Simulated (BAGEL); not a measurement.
**SiCl (SMILES [Si]Cl): a chain of runs**

We compute a series of 22 runs (NEVPT2(11,8)/cc-pVDZ, UHF/cc-pVDZ, CASPT2(11,8)/cc-pVDZ) of ClSi. 

The results are computed with BAGEL 1.2.2.

### Step 1. The system as given

SiCl: 2 atoms, total charge 0, spin state doublet. SMILES: `[Si]Cl`. The Si1–Cl2 distance was set to 1.757 Å, away from the relaxed value.

Bond lengths: Si1–Cl2 1.757 Å.

### Step 2. A single-point energy at NEVPT2(11,8)/cc-pVDZ (density fitting with svp-jkfit) (run 1)

job.json

```json
{ "bagel": [

{
  "title": "molecule",
  "basis": "cc-pvdz.json",
  "df_basis": "svp-jkfit",
  "geometry": [
    { "atom": "Si", "xyz": [  1.16639377, -0.38843132,  0.59803029 ] },
    { "atom": "Cl", "xyz": [ -1.66637939,  0.55493697, -0.85438298 ] }
  ]
},
{ "title": "hf", "charge": 1 },
{ "title": "casscf", "nstate": 1, "nact": 8, "nclosed": 10, "nspin": 1, "maxiter": 200, "natocc": true },
{ "title": "nevpt2", "nstate": 1, "nact": 8, "nclosed": 10, "nspin": 1, "maxiter": 200, "natocc": true, "ncore": 10 },
{ "title": "print", "file": "orbitals.molden", "orbitals": true }

]}
```

The basis set cc-pVDZ is read from a file made from the Basis Set Exchange's data (not shown).

Launch:

```console
$ BAGEL_NUM_THREADS=1 BAGEL job.json > job.out
```

The program printed:

```text
* using 1 threads per process

  ===============================================================
  ===============================================================

  *** Geometry ***

  { "atom" : "Si", "xyz" : [      1.166394,     -0.388431,      0.598030 ] },
  { "atom" : "Cl", "xyz" : [     -1.666379,      0.554937,     -0.854383 ] },

  Number of auxiliary basis functions:      256

  Since a DF basis is specified, we compute 2- and 3-index integrals:
    o Being stored without compression. Storage requirement is 0.003 GB

  Number of basis functions:       36
  Number of electrons      :       31

    * METHOD: MOLECULE                             0.04

  *** RHF ***

  === Nuclear Repulsion ===
    71.6813761147

      * DIIS with orbital gradients will be used.

  === RHF iteration (cc-pvdz.json) ===
      0       -748.10845631          0.00751792           0.01
      1       -748.12846223          0.00354799           0.01
      2       -748.13107804          0.00071186           0.01
      3       -748.13127825          0.00011823           0.01
      4       -748.13128425          0.00003905           0.01
      5       -748.13128479          0.00001024           0.01
      6       -748.13128482          0.00000238           0.01
      7       -748.13128482          0.00000041           0.01
      8       -748.13128482          0.00000015           0.01
      9       -748.13128482          0.00000002           0.01
     10       -748.13128482          0.00000000           0.01
    * SCF iteration converged.

    * Permanent dipole moment:
           (   -0.739270,     0.246191,    -0.379037) a.u.

    * METHOD: HF                                   0.11

  ---------------------------
      CASSCF calculation
  ---------------------------

    * nstate   :      1
    * nclosed  :     10
    * nact     :      8
    * nvirt    :     18
  === CASSCF iteration (cc-pvdz.json) ===

    * Using the second-order algorithm

      0  0      -748.36032577     1.66e-02      0.01

      1  0      -748.38403046     1.21e-03      0.04

      2  0      -748.38752231     2.73e-04      0.04

      3  0      -748.38773998     1.78e-04      0.04

      4  0      -748.38779395     1.09e-04      0.04

      5  0      -748.38781198     6.47e-05      0.04

      6  0      -748.38781805     3.76e-05      0.04

      7  0      -748.38782004     2.14e-05      0.04

      8  0      -748.38782067     1.21e-05      0.04

      9  0      -748.38782086     6.75e-06      0.04

     10  0      -748.38782093     3.76e-06      0.04

     11  0      -748.38782094     2.09e-06      0.04

     12  0      -748.38782095     1.16e-06      0.04

     13  0      -748.38782095     6.44e-07      0.04

     14  0      -748.38782095     3.57e-07      0.04

     15  0      -748.38782095     1.98e-07      0.04

     16  0      -748.38782095     1.10e-07      0.04

     17  0      -748.38782095     6.11e-08      0.04

     18  0      -748.38782095     3.39e-08      0.04

     19  0      -748.38782095     1.88e-08      0.04

     20  0      -748.38782095     1.04e-08      0.04

     21  0      -748.38782095     5.77e-09      0.03

    * Second-order optimization converged. *

     guess   0:   closed 11111...             open .....1..

  === FCI iteration ===

      0  0      -748.35717859     3.91e-03      0.00
      1  0      -748.38680626     9.12e-04      0.00
      2  0      -748.38774336     2.76e-04      0.00
      3  0      -748.38781541     7.01e-05      0.00
      4  0      -748.38782075     1.43e-05      0.00
      5  0      -748.38782095     2.95e-06      0.00
      6  0      -748.38782095     6.31e-07      0.00
      7  0      -748.38782095     1.31e-07      0.00
      8  0      -748.38782095     2.93e-08      0.00
      9  0      -748.38782095     6.38e-09      0.00
     10  0      -748.38782095     1.15e-09      0.00
     11  0      -748.38782095     2.49e-10      0.00
     12  0 *    -748.38782095     5.20e-11      0.00

     * ci vector, state   0, <S^2> = 0.7500
       22222a..     0.9779851924
       2222.a2.     0.1591360152
       2222ab.a     0.0797260258
       2222.a.2     0.0674612900

    * METHOD: CASSCF                               0.84

    * freezing 10 orbitals

  === DF-NEVPT2 calculation ===

    * 3-index integral transformation done
    * assembly done

      NEVPT2 correlation energy:   -0.1518774595      0.01

          (+0)      0.0000000000
          (+0)'     0.0000000000
          (+1)      0.0000000000
          (+1)'     0.0000000000
          (+2)      0.0000000000
          (-1)      0.0000000000
          (-1)'    -0.0370358217
          (-2)     -0.1148416378

      NEVPT2 total energy:       -748.5396984127

    * METHOD: NEVPT2                               4.57

    * METHOD: PRINT                                0.01

  ===============================================================
```

It took 6 s on 1 thread of AMD EPYC 7R43 (Zen 3), shared host; peak memory 0.48 GiB.

### Step 3. Bond 2-1 at 2.067 A: the energy at UHF/cc-pVDZ (density fitting with svp-jkfit) (run 2)

input.json

```json
{ "bagel" : [

{
  "title" : "molecule",
  "basis" : "cc-pvdz.json",
  "df_basis" : "svp-jkfit",
  "angstrom" : "false",
  "geometry" : [
    { "atom" : "Si", "xyz" : [     1.66636050,    -0.55493130,     0.85437353 ] },
    { "atom" : "Cl", "xyz" : [    -1.66637939,     0.55493697,    -0.85438298 ] }
  ]
},

{ "title" : "uhf", "nopen" : 1 },

{ "title" : "print", "file" : "orbitals.molden", "orbitals" : "true" }

]}
```

The basis set cc-pVDZ is read from a file made from the Basis Set Exchange's data (not shown).

Launch:

```console
$ BAGEL_NUM_THREADS=1 BAGEL input.json > input.out
```

The program printed:

```text
* using 1 threads per process

  ===============================================================
  ===============================================================

  *** Geometry ***

  { "atom" : "Si", "xyz" : [      1.666360,     -0.554931,      0.854374 ] },
  { "atom" : "Cl", "xyz" : [     -1.666379,      0.554937,     -0.854383 ] },

  Number of auxiliary basis functions:      256

  Since a DF basis is specified, we compute 2- and 3-index integrals:
    o Being stored without compression. Storage requirement is 0.003 GB

  Number of basis functions:       36
  Number of electrons      :       31

    * METHOD: MOLECULE                             0.04

  *** Open-shell HF ***

  === Nuclear Repulsion ===
    60.9279550808

      * DIIS with orbital gradients will be used.

  === UHF iteration (cc-pvdz.json) ===
      0       -748.39034737          0.01578889           0.01
      1       -748.41876537          0.00797167           0.01
      2       -748.42363062          0.00283542           0.01
      3       -748.42458699          0.00083524           0.01
      4       -748.42481311          0.00023004           0.01
      5       -748.42485032          0.00008465           0.01
      6       -748.42486278          0.00002284           0.01
      7       -748.42486472          0.00001252           0.01
      8       -748.42486580          0.00000186           0.01
      9       -748.42486585          0.00000071           0.01
     10       -748.42486586          0.00000033           0.01
     11       -748.42486587          0.00000015           0.01
     12       -748.42486587          0.00000006           0.01
     13       -748.42486587          0.00000002           0.01
     14       -748.42486587          0.00000001           0.01
    * SCF iteration converged.

    * S^2 (UHF) is 0.7686

    * Permanent dipole moment:
           (   -0.425988,     0.141862,    -0.218412) a.u.

    * METHOD: UHF                                  0.24

    * METHOD: PRINT                                0.01

  ===============================================================
```

It took 0.66 s on 1 thread of AMD EPYC 7R43 (Zen 3), shared host; peak memory 0.14 GiB.

Runs 3 to 8 aren't shown in full; the table further down has their settings and results.

### Step 4. Bond 2-1 at 2.791 A: a single-point energy at CASPT2(11,8)/cc-pVDZ (density fitting with svp-jkfit) (run 9)

calc.json

```json
{ "bagel" : [

{
  "title" : "molecule",
  "basis" : "cc-pvdz.json",
  "df_basis" : "svp-jkfit",
  "geometry" : [
    { "atom" : "Si", "xyz" : [     2.83284308,    -0.94339286,     1.45245106 ] },
    { "atom" : "Cl", "xyz" : [    -1.66637939,     0.55493697,    -0.85438298 ] }
  ]
},

{ "title" : "hf", "charge" : 1 },

{ "title" : "casscf", "nstate" : 1, "nact" : 8, "nclosed" : 10, "nspin" : 1, "maxiter" : 200, "natocc" : "true" },

{ "title" : "print", "file" : "orbitals.molden", "orbitals" : "true" },

{ "title" : "smith", "method" : "caspt2", "ms" : "true", "xms" : "true", "sssr" : "true", "shift" : 0.2, "shift_imag" : "true", "ncore" : 10 }

]}
```

The basis set cc-pVDZ is read from a file made from the Basis Set Exchange's data (not shown).

Launch:

```console
$ BAGEL_NUM_THREADS=1 BAGEL calc.json > calc.out
```

The program printed:

```text
* using 1 threads per process

  ===============================================================
  ===============================================================

  *** Geometry ***

  { "atom" : "Si", "xyz" : [      2.832843,     -0.943393,      1.452451 ] },
  { "atom" : "Cl", "xyz" : [     -1.666379,      0.554937,     -0.854383 ] },

  Number of auxiliary basis functions:      256

  Since a DF basis is specified, we compute 2- and 3-index integrals:
    o Being stored without compression. Storage requirement is 0.003 GB

  Number of basis functions:       36
  Number of electrons      :       31

    * METHOD: MOLECULE                             0.04

  *** RHF ***

  === Nuclear Repulsion ===
    45.1315797438

      * DIIS with orbital gradients will be used.

  === RHF iteration (cc-pvdz.json) ===
      0       -747.92336784          0.01732104           0.01
      1       -747.81729534          0.03978222           0.01
      2       -748.03913774          0.00353640           0.01
      3       -748.04456990          0.00153480           0.01
      4       -748.04614268          0.00082986           0.01
      5       -748.04680633          0.00034833           0.01
      6       -748.04687525          0.00006603           0.01
      7       -748.04687823          0.00000669           0.01
      8       -748.04687825          0.00000189           0.01
      9       -748.04687825          0.00000034           0.01
     10       -748.04687825          0.00000005           0.01
     11       -748.04687825          0.00000001           0.01
     12       -748.04687825          0.00000000           0.01
    * SCF iteration converged.

    * Permanent dipole moment:
           (   -3.325692,     1.107521,    -1.705143) a.u.

    * METHOD: HF                                   0.12

  ---------------------------
      CASSCF calculation
  ---------------------------

    * nstate   :      1
    * nclosed  :     10
    * nact     :      8
    * nvirt    :     18
  === CASSCF iteration (cc-pvdz.json) ===

    * Using the second-order algorithm

      0  0      -748.38285970     1.44e-02      0.02

      1  0      -748.40283045     1.63e-03      0.04

      2  0      -748.40368599     3.86e-04      0.04

      3  0      -748.40380633     1.21e-04      0.05

      4  0      -748.40382650     5.88e-05      0.04

      5  0      -748.40383025     3.64e-05      0.04

      6  0      -748.40383108     2.18e-05      0.04

      7  0      -748.40383129     1.25e-05      0.04

      8  0      -748.40383135     7.03e-06      0.04

      9  0      -748.40383137     3.93e-06      0.04

     10  0      -748.40383137     2.19e-06      0.04

     11  0      -748.40383138     1.23e-06      0.04

     12  0      -748.40383138     6.90e-07      0.04

     13  0      -748.40383138     3.88e-07      0.04

     14  0      -748.40383138     2.19e-07      0.04

     15  0      -748.40383138     1.24e-07      0.04

     16  0      -748.40383138     7.02e-08      0.04

     17  0      -748.40383138     3.98e-08      0.04

     18  0      -748.40383138     2.26e-08      0.04

     19  0      -748.40383138     1.28e-08      0.04

     20  0      -748.40383138     7.24e-09      0.04

    * Second-order optimization converged. *

     guess   0:   closed 11111...             open .....1..

  === FCI iteration ===

      0  0      -748.36213781     4.46e-03      0.00
      1  0      -748.39522025     2.27e-03      0.00
      2  0      -748.40244330     9.06e-04      0.00
      3  0      -748.40358619     3.94e-04      0.00
      4  0      -748.40377352     1.73e-04      0.00
      5  0      -748.40381612     8.35e-05      0.00
      6  0      -748.40382773     4.72e-05      0.00
      7  0      -748.40383067     1.97e-05      0.00
      8  0      -748.40383129     6.87e-06      0.00
      9  0      -748.40383136     2.80e-06      0.00
     10  0      -748.40383137     1.08e-06      0.00
     11  0      -748.40383138     3.54e-07      0.00
     12  0      -748.40383138     1.19e-07      0.00
     13  0      -748.40383138     5.10e-08      0.00
     14  0      -748.40383138     2.19e-08      0.00
     15  0      -748.40383138     8.82e-09      0.00
     16  0      -748.40383138     4.21e-09      0.00
     17  0      -748.40383138     1.91e-09      0.00
     18  0      -748.40383138     7.77e-10      0.00
     19  0      -748.40383138     2.37e-10      0.00
    ** throwing out 1 trial vectors **
     20  0 *    -748.40383138     9.35e-11      0.00

     * ci vector, state   0, <S^2> = 0.7500
       22222a..     0.9671786677
       2222.a2.     0.1360600806
       222.2a.2     0.0879947643
       222aba.2    -0.0703503452
       222baa.2    -0.0662372152
       222.2a2.     0.0632673162
       2222.a.2     0.0553974272

    * METHOD: CASSCF                               0.87

    * METHOD: PRINT                                0.01

  === SMITH program ===

    * freezing 10 orbitals

    * Approximate memory requirement for SMITH calulation per MPI process:
      o Storage requirement for T-amplitude, lambda, and residual is 0.00 GB
      o Storage requirement for MO integrals is 0.00 GB
    * Calculating and saving rdm4f

    * Zeroth order energy : state  0       -5.7296396724

    * CASPT2 iteration is performed using orthogonal basis

      -------------------------------------------  CASPT2 iteration  ---------------------------------------------------
       #      aibj      arbs      arbi      airj      risj      airs      arst      rist         Etot      error   time
      ------------------------------------------------------------------------------------------------------------------

       0   0.00000  -0.11683   0.00000   0.00000   0.00000   0.00000  -0.05186   0.00000   -0.1686921  0.0025043   0.09
       1   0.00000  -0.11693   0.00000   0.00000   0.00000   0.00000  -0.05228   0.00000   -0.1692051  0.0002213   0.08
       2   0.00000  -0.11692   0.00000   0.00000   0.00000   0.00000  -0.05229   0.00000   -0.1692107  0.0000162   0.08
       3   0.00000  -0.11692   0.00000   0.00000   0.00000   0.00000  -0.05229   0.00000   -0.1692107  0.0000017   0.07
       4   0.00000  -0.11692   0.00000   0.00000   0.00000   0.00000  -0.05229   0.00000   -0.1692107  0.0000001   0.07

      ------------------------------------------------------------------------------------------------------------------

    * CASPT2 energy : state  0     -748.5747146803
        w/o shift correction       -748.5730421023
        reference weight              0.9284888256

    * METHOD: SMITH                                1.24

  ===============================================================
```

Wall time 2.6 s (1 thread of AMD EPYC 7R43 (Zen 3), shared host); peak memory 0.14 GiB.

Runs 10 to 21 aren't shown in full; the table further down has their settings and results.

(Continued in part 2 of 2.)
